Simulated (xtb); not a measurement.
# C4H7 (SMILES [H]/[C]=C\CC) at GFN1-xTB

Aim: the energy change on altering one bond length of C4H7 at GFN1-xTB, from 2 runs. 

The results are computed with xtb 6.7.1.

7 further runs of the same task are left out: 7 set aside as unsound or not needed.

## (1) The molecule

C4H7 has 11 atoms, charge 0, and is taken as a doublet. SMILES: `[H]/[C]=C\CC`. Geometry: relaxed at GFN2-xTB.

Bond lengths: C1–C2 1.289 Å, C2–C3 1.524 Å, C3–C4 1.523 Å, C1–H5 1.065 Å, C2–H6 1.085 Å, C3–H7 1.093 Å, C3–H8 1.091 Å, C4–H9 1.088 Å, C4–H10 1.088 Å, C4–H11 1.088 Å. Some angles: C1–C2–C3 126.2°, C2–C3–C4 110.5°, C1–C2–H6 120.8°, C3–C2–H6 113.0°, C2–C1–H5 138.6°, C2–C3–H7 108.0°, C2–C3–H8 109.5°, C4–C3–H7 109.9°, C4–C3–H8 110.2°, C3–C4–H9 110.7°.

## (2) Energy and gradient at GFN1-xTB

coord reads:

```
$coord angs
    -1.4726400     1.5873900    -0.4364100  C
    -0.4720900     1.0717000     0.1921100  C
     0.5059700     0.0420700    -0.3619200  C
     0.4726000    -1.2307900     0.4744700  C
    -1.9280200     1.5302400    -1.3977000  H
    -0.2582800     1.3498000     1.2188300  H
     1.5076700     0.4785000    -0.3363600  H
     0.2514500    -0.1810800    -1.3989600  H
     0.7429500    -1.0192100     1.5069000  H
     1.1743700    -1.9615000     0.0767300  H
    -0.5239700    -1.6671200     0.4623100  H
$end
```

Run with:

```
$ xtb coord --gfn 1 --json --grad -c 0 --uhf 1 -P 1 | tee out.txt
```

What it wrote:

```text
* xtb version 6.7.1
[...]
          :  # basis functions                  30          :
[...]
          :  # electrons                        23          :
[...]
          :  Hamiltonian                  GFN1-xTB          :
[...]
          :  net charge                          0          :
          :  unpaired electrons                  1          :
[...]
   *** convergence criteria satisfied after 9 iterations ***
[...]
         ::                     SUMMARY                     ::
         :::::::::::::::::::::::::::::::::::::::::::::::::::::
         :: total energy             -12.104586310091 Eh    ::
         :: gradient norm              0.008037362430 Eh/a0 ::
         :: HOMO-LUMO gap              3.552386788739 eV    ::
         ::.................................................::
         :: SCC energy               -12.309371489402 Eh    ::
         :: -> electrostatic           0.000988266300 Eh    ::
         :: repulsion energy           0.207818759327 Eh    ::
         :: dispersion energy         -0.003033580017 Eh    ::
         :: halogen bond corr.         0.000000000000 Eh    ::
         :: add. restraining           0.000000000000 Eh    ::
         :: total charge               0.000000000000 e     ::
         :::::::::::::::::::::::::::::::::::::::::::::::::::::
[...]
        12        1.0000           -0.3533141              -9.6142 (HOMO)
        13                         -0.2227663              -6.0618 (LUMO)
[...]
     #   Z sym  total        # sym  WBO       # sym  WBO       # sym  WBO
 ---------------------------------------------------------------------------
     1   6 C    3.286 --     2 C    2.100     5 H    0.991
     2   6 C    3.991 --     1 C    2.100     6 H    0.942     3 C    0.929
     3   6 C    3.987 --     4 C    1.009     8 H    0.981     7 H    0.968
                             2 C    0.929
     4   6 C    3.997 --     3 C    1.009     9 H    0.988    11 H    0.987
                            10 H    0.983
     5   1 H    1.006 --     1 C    0.991
     6   1 H    1.010 --     2 C    0.942
     7   1 H    1.010 --     3 C    0.968
     8   1 H    1.008 --     3 C    0.981
     9   1 H    1.004 --     4 C    0.988
    10   1 H    1.005 --     4 C    0.983
    11   1 H    1.006 --     4 C    0.987
[...]
          | TOTAL ENERGY              -12.104586310091 Eh   |
          | GRADIENT NORM               0.008037362430 Eh/α |
          | HOMO-LUMO GAP               3.552386788739 eV   |
           -------------------------------------------------
[...]
```

Standard error:

```text
normal termination of xtb
```

It took 0.044 s on 1 thread of Intel Xeon Platinum 8488C (Sapphire Rapids), shared host.

## (3) The distorted shape

input.inp reads:

```
$chrg 0
$spin 1
$end
```

coord reads:

```
$coord
     -3.066505825583      3.145912117340     -1.002858757078  c
     -0.892120806175      2.025219487761      0.363035285802  c
      0.956144727277      0.079500778063     -0.683929679025  c
      0.893084566498     -2.325856016928      0.896618354351  c
     -3.927049308215      3.037914269318     -2.819433583419  h
     -0.488078463468      2.550752323020      2.303254892478  h
      2.849083386315      0.904233950633     -0.635628279279  h
      0.475171634037     -0.342191606647     -2.643651259306  h
      1.403972024291     -1.926027763480      2.847628297199  h
      2.219237668977     -3.706697793453      0.144998685543  h
     -0.990159797520     -3.150400216886      0.873639284676  h
$end
```

Run with:

```
$ xtb coord -I input.inp --grad --gfn 1 --parallel 1 | tee out.txt
```

What it wrote:

```text
* xtb version 6.7.1
[...]
          :  # basis functions                  30          :
[...]
          :  # electrons                        23          :
[...]
          :  Hamiltonian                  GFN1-xTB          :
[...]
          :  net charge                          0          :
          :  unpaired electrons                  1          :
[...]
   *** convergence criteria satisfied after 9 iterations ***
[...]
         ::                     SUMMARY                     ::
         :::::::::::::::::::::::::::::::::::::::::::::::::::::
         :: total energy             -12.071913193596 Eh    ::
         :: gradient norm              0.200683380516 Eh/a0 ::
         :: HOMO-LUMO gap              2.563079758973 eV    ::
         ::.................................................::
         :: SCC energy               -12.232405266571 Eh    ::
         :: -> electrostatic           0.000991656937 Eh    ::
         :: repulsion energy           0.163479143189 Eh    ::
         :: dispersion energy         -0.002987070213 Eh    ::
         :: halogen bond corr.         0.000000000000 Eh    ::
         :: add. restraining           0.000000000000 Eh    ::
         :: total charge              -0.000000000000 e     ::
         :::::::::::::::::::::::::::::::::::::::::::::::::::::
[...]
        12        1.0000           -0.3650225              -9.9328 (HOMO)
        13                         -0.2708311              -7.3697 (LUMO)
[...]
     #   Z sym  total        # sym  WBO       # sym  WBO       # sym  WBO
 ---------------------------------------------------------------------------
     1   6 c    3.160 --     2 c    2.007     5 h    0.995
     2   6 c    3.984 --     1 c    2.007     3 c    0.981     6 h    0.967
     3   6 c    3.994 --     4 c    1.003     2 c    0.981     8 h    0.981
                             7 h    0.964
     4   6 c    3.997 --     3 c    1.003    11 h    0.988     9 h    0.987
                            10 h    0.983
     5   1 h    1.008 --     1 c    0.995
     6   1 h    1.010 --     2 c    0.967
     7   1 h    1.010 --     3 c    0.964
     8   1 h    1.010 --     3 c    0.981
     9   1 h    1.005 --     4 c    0.987
    10   1 h    1.005 --     4 c    0.983
    11   1 h    1.007 --     4 c    0.988
[...]
          | TOTAL ENERGY              -12.071913193596 Eh   |
          | GRADIENT NORM               0.200683380516 Eh/α |
          | HOMO-LUMO GAP               2.563079758973 eV   |
           -------------------------------------------------
[...]
```

Standard error:

```text
normal termination of xtb
```

Wall time 0.048 s (1 thread of Intel Xeon Platinum 8488C (Sapphire Rapids), shared host).

## (4) What came out

Level: GFN1-xTB.

| quantity | value |
| --- | --- |
| first shape: total energy | -12.10459 Eh |
| first shape: dipole moment | 1.28 D |
| first shape: HOMO energy (partly filled) | -9.61 eV |
| first shape: LUMO energy | -6.06 eV |
| first shape: dispersion energy | -7.96 kJ/mol |
| first shape: largest force on an atom | 0.248 eV/Å |
| distorted shape: total energy | -12.07191 Eh |
| distorted shape: dipole moment | 1.26 D |
| distorted shape: HOMO energy (partly filled) | -9.93 eV |
| distorted shape: LUMO energy | -7.37 eV |
| distorted shape: dispersion energy | -7.84 kJ/mol |
| distorted shape: largest force on an atom | 7.703 eV/Å |
| energy change with the C1–C2 bond stretched from 1.289 to 1.483 Å | 0.889 eV |

What this shows: With the C1–C2 bond stretched from 1.289 to 1.483 Å the energy rises by 0.89 eV (20.5 kcal/mol). The first shape isn't relaxed at this level, so the change isn't measured from a minimum. Mulliken charges (first shape) run from -0.11 on C1 to +0.04 on H5. Mulliken charges (distorted shape) run from -0.10 on C1 to +0.05 on H5.
